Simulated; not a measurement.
CHF₃, charge -1, doublet, at the geometry of the source list (a state made from the parent by changing its charge; the spin is typed, not shown lowest) (a gas-phase anion, which may not be bound at this level). Base run: HF/def2-SVP.

The program was given this input:
Input:
```yaml
crystal:
  periodic: [false, false, false]
  atoms:
    - {symbol: F, position_ang: [1.09170000, -0.61180000, -0.38280000]}
    - {symbol: C, position_ang: [0.00120000, 0.00460000, 0.05840000]}
    - {symbol: F, position_ang: [-1.06050000, -0.69170000, -0.33100000]}
    - {symbol: F, position_ang: [-0.05690000, 1.20690000, -0.50290000]}
    - {symbol: H, position_ang: [0.02450000, 0.09200000, 1.15840000]}
basis:
  gaussian:
    orbitals: def2-SVP
hamiltonian:
  xc: hf
total_charge: -1
magnetization: {spin_polarized: true, initial_magnetization: 1}
```

Variants of this job, named by their change:

```json
[
 {"change": "base", "ΔE vs base (mEh)": "0.000"},
 {"change": "lower_state_search = full", "ΔE vs base (mEh)": "0.000"},
 {"change": "lower_state_search = light", "ΔE vs base (mEh)": "0.000"},
 {"change": "point_charge = charge:1.0 position_ang:-2.6246, -2.1891, 2.6238", "ΔE vs base (mEh)": "-137.2"},
 {"change": "fitting.mean_field = def2-universal-JKFIT", "ΔE vs base (mEh)": "0.317"},
 {"change": "lower_state_search = off", "ΔE vs base (mEh)": "0.000"},
 {"change": "point_charge = charge:-1.0 position_ang:-1.6749, -1.3545, 3.7317", "ΔE vs base (mEh)": "153.5"},
 {"change": "forces = on", "ΔE vs base (mEh)": "0.000"},
 {"change": "point_charge = charge:0.5 position_ang:-1.145, -1.6617, 3.807", "ΔE vs base (mEh)": "-79.492"},
 {"change": "nuclear_model = gaussian", "ΔE vs base (mEh)": "0.067"},
 {"change": "fitting.mean_field = cc-pVTZ-JKFIT", "ΔE vs base (mEh)": "0.069"}
]
```

A gas-phase anion may not be bound at this level; its values then depend on the basis.
